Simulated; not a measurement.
`OC(F)=C(F)F` + H₂ → `FC=C(F)F` + H₂O at 500 K and 1 bar (hydrogenolysis of a C–O bond).

Computed with an electronic-structure code on PBE0-D4/def2-TZVP structures; ΔE is electronic, products minus reactants. CCSD(T)/CBS is the MP2 limit (def2-TZVPP, def2-QZVPP) plus CCSD(T) − MP2 in def2-TZVPP, frozen cores. This one scheme is used for every species. One conformer a species, not always the lowest.

```csv
species,CCSD(T)/CBS energy (Eh),H − E (kJ/mol),S (J/(mol·K))
`OC(F)=C(F)F`,-451.18678,126.9,371.0
H₂,-1.17544,41.0,145.5
`FC=C(F)F`,-376.01861,108.1,332.1
H₂O,-76.37941,73.2,206.3
```

H − E and S are ideal-gas, rigid-rotor, harmonic terms from PBE0-D4/def2-TZVP, for one conformer and one mirror image of each species. For small species the MP2-based limit differs from directly extrapolated CCSD(T) by up to some mEh (0.8 for H₂); such offsets cancel only in part. 1 Eh = 2625.50 kJ/mol, R = 8.31446 J/(mol·K).

Question: By hand: ΔE, ΔH, ΔS and ΔG.

Answer: ΔE = (-376.01861) + (-76.37941) − (-451.18678) − (-1.17544) = -0.03580 Eh = -94.0 kJ/mol. Δ(H − E) = 108.1 + 73.2 − 126.9 − 41.0 = 13.4, so ΔH = -80.6 kJ/mol. ΔS = 332.1 + 206.3 − 371.0 − 145.5 = 21.9 J/(mol·K). ΔG = -80.6 − 500 × (21.9)/1000 = -91.5 kJ/mol.

Question: By hand: the equilibrium constant, and the temperature at which ΔG would vanish if ΔH and ΔS stayed fixed.

Answer: log₁₀ K = −ΔG/(RT ln 10) = 9.6. ΔH and −TΔS have one sign here, so there is no such temperature.

ΔH outweighs TΔS. A doubt of 5 kJ/mol in ΔE shifts log₁₀ K by 0.5 here. Other conformers and mirror images would add mixing entropy, several J/(mol·K) or more a flexible species. These are equilibria of isolated gas molecules and say nothing of rates. Largest T1 diagnostic: 0.013 (customary marks: 0.02 for closed shells, 0.045 for open ones).

Wall-clock times of runs on species here (2 to 7 atoms): PBE0-D4/def2-TZVPP single point (4 runs), 0.05 to 3.2 s each; CCSD(T)/def2-QZVPP single point (2 runs), 0.15 to 1.4 s each; PBE0-D4/def2-TZVP relaxation (4 runs), 0.15 to 33 s each; MP2/def2-QZVPP single point (2 runs), 7.5 to 21 s each; CCSD(T)/def2-TZVPP single point (4 runs), 0.1 s to 2.9 min each; PBE0-D4/def2-TZVP vibrational analysis (4 runs), 0.15 s to 2.1 min each. They ran on 2 threads of Arm Neoverse V1 (where recorded). Some hosts were shared with other jobs. The program was a development build.
